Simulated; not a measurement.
Reactions of C2H4F2N2, SMILES `C=NC(N)(F)F`.

Isolated molecules relaxed with PBE0-D4/def2-TZVP; ΔE leaves out vibrations. CCSD(T)/CBS adds triple-zeta CCSD(T) − MP2 to the extrapolated MP2 energy (def2 sets, frozen cores). This one scheme is used for every species, atoms too. Functionals use def2-TZVPP. B3LYP here is the variant with VWN-RPA as its local correlation; programs differ in this. No spin–orbit coupling; open shells (•) take unrestricted orbitals. Spin–orbit coupling would lower the free atoms: a little for C, F. Each species was taken in one conformer, which may not be the lowest.

```json
{"reaction": "`C=NC(N)(F)F` → 2 C• + 2 F• + 4 H• + 2 N•", "r2SCAN-D4 (eV)": "40.71", "CCSD/CBS(def2) (eV)": "39.74", "B3LYP-D4 (eV)": "40.80", "ωB97X-V (eV)": "40.95", "CCSD(T)/CBS(def2) (eV)": "40.62"}
{"reaction": "`C=NC(N)(F)F` + H₂O → `C=NC(N)(O)F` + H–F", "r2SCAN-D4 (eV)": "0.07", "CCSD/CBS(def2) (eV)": "0.02", "B3LYP-D4 (eV)": "0.06", "ωB97X-V (eV)": "0.07", "CCSD(T)/CBS(def2) (eV)": "0.00"}
{"reaction": "`C=NC(N)(F)F` + CH₄ → `C=NC(C)(N)F` + H–F", "r2SCAN-D4 (eV)": "0.20", "CCSD/CBS(def2) (eV)": "-0.01", "B3LYP-D4 (eV)": "0.15", "ωB97X-V (eV)": "0.17", "CCSD(T)/CBS(def2) (eV)": "-0.03"}
{"reaction": "`C=NC(N)(F)F` + CH₄ → `C=NC(C)(F)F` + NH₃", "r2SCAN-D4 (eV)": "0.08", "CCSD/CBS(def2) (eV)": "-0.01", "B3LYP-D4 (eV)": "0.07", "ωB97X-V (eV)": "0.07", "CCSD(T)/CBS(def2) (eV)": "-0.01"}
{"reaction": "`C=NC(N)(F)F` → `FC1(F)NCN1`", "r2SCAN-D4 (eV)": "0.40", "CCSD/CBS(def2) (eV)": "0.41", "B3LYP-D4 (eV)": "0.49", "ωB97X-V (eV)": "0.28", "CCSD(T)/CBS(def2) (eV)": "0.43"}
{"reaction": "`C=NC(N)(F)F` + H₂O → `NC(O)(F)F` + `C=N`", "r2SCAN-D4 (eV)": "0.04", "CCSD/CBS(def2) (eV)": "0.09", "B3LYP-D4 (eV)": "0.06", "ωB97X-V (eV)": "0.03", "CCSD(T)/CBS(def2) (eV)": "0.11"}
{"reaction": "`C=NC(N)(F)F` + NH₃ → `NC(N)(F)F` + `C=N`", "r2SCAN-D4 (eV)": "-0.01", "CCSD/CBS(def2) (eV)": "-0.03", "B3LYP-D4 (eV)": "-0.02", "ωB97X-V (eV)": "-0.04", "CCSD(T)/CBS(def2) (eV)": "-0.01"}
```

Largest T1 diagnostic: 0.012, for `C=NC(N)(F)F`.

Wall times of runs on species here (2 to 13 atoms): PBE0-D4/def2-TZVPP single point (12 runs), 0.15 to 3.8 s each; B3LYP-D4/def2-TZVPP single point (12 runs), 0.25 to 6 s each; r2SCAN-D4/def2-TZVPP single point (12 runs), 0.45 to 6 s each; PBE0-D4/def2-TZVP vibrational analysis (9 runs), 0.8 s to 3.2 min each; PBE0-D4/def2-TZVP relaxation (12 runs), 0.76 to 66 s each; CCSD(T)/def2-TZVPP single point (12 runs), 0.25 s to 7.3 min each. They ran on 2 to 4 threads of various AMD EPYC, Arm Neoverse and Intel Xeon processors (where recorded). Some hosts were shared, and the program was a development build.
